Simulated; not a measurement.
C4H5Cl can be A, `ClC1C=CC1`, or B, `CC1(Cl)C=C1`.

Calculated with an electronic-structure code (gas phase, PBE0-D4/def2-TZVP geometries, no zero-point term in ΔE). CBS: MP2 limit from def2 TZ/QZ plus the TZ coupled-cluster correction, frozen cores. DFT in def2-TZVPP. B3LYP here is the variant with VWN-RPA as its local correlation; programs differ in this.

A:

```xyz
10

Cl    0.422   -2.117    1.107
C     0.124   -0.380    0.818
C     1.097    0.332   -0.070
C     0.158    0.692   -0.946
C    -0.958   -0.040   -0.244
H    -0.042    0.065    1.798
H     2.162    0.501    0.022
H     0.171    1.311   -1.836
H    -1.335   -0.922   -0.764
H    -1.800    0.557    0.115
```

B:

```xyz
10

C     0.234   -1.071   -0.696
C     0.284    0.094    0.251
Cl    1.845    0.043    1.184
C    -0.873    0.695    0.921
C    -0.303    1.415    0.005
H     0.293   -2.015   -0.151
H     1.069   -1.035   -1.398
H    -0.702   -1.046   -1.260
H    -1.620    0.581    1.689
H    -0.228    2.338   -0.545
```

Task: Which isomer does CCSD(T)/CBS put lower? Give the gap. (Best estimate.)

Result: The calculation gave: A, by 80.3 kJ/mol.

Task: Give E(B) − E(A) in kJ/mol with HF/def2-TZVPP, CCSD(T)/def2-TZVPP, B3LYP, ωB97M-V, CCSD(T)/def2-SVP, PBE0-D4, r2SCAN-D4. (An estimate is asked.)

Result: Computed: HF/def2-TZVPP 82.9, CCSD(T)/def2-TZVPP 82.0, B3LYP 73.4, ωB97M-V 76.9, CCSD(T)/def2-SVP 73.5, PBE0-D4 77.8, r2SCAN-D4 69.4. None reverses the order clearly.

Task: Does the order hold for the free energy at 298.15 K (harmonic terms from PBE0-D4)? (An estimate is asked.)

Result: Computed: Yes: G(B) − G(A) = +72.0 kJ/mol.

Largest T1 diagnostic: 0.010.

From PBE to PBE0 (25 % exact exchange), in def2-TZVPP and without D4, E(B) − E(A) moves by +4.7 kJ/mol. Leaving LDA and LC-ωPBE aside and taking each functional with its dispersion term where it has one, the values, not all of them listed here, spread over 11.3 kJ/mol, from r2SCAN-D4 to PBE-QIDH. LDA lies +4.5 kJ/mol from PBE without D4.

Wall-clock times of runs on species here (10 atoms): LC-wPBE/def2-TZVPP single point (2 runs), 2.7 to 2.8 s each; CCSD(T)/def2-SVP single point (2 runs), 3.6 to 4.7 s each; r2SCAN-D4/def2-TZVPP single point (2 runs), 4 to 4.8 s each; wB97M-V/def2-TZVPP single point (2 runs), 10 to 12 s each; PBE0-D4/def2-TZVP relaxation (2 runs), 21 to 25 s each; PBE0-D4/def2-TZVP vibrational analysis (2 runs), 2.1 to 2.4 min each. They ran on 4 threads of virtual AMD Turin (where recorded). Some hosts were shared, so the times are rough. The program was a development build.
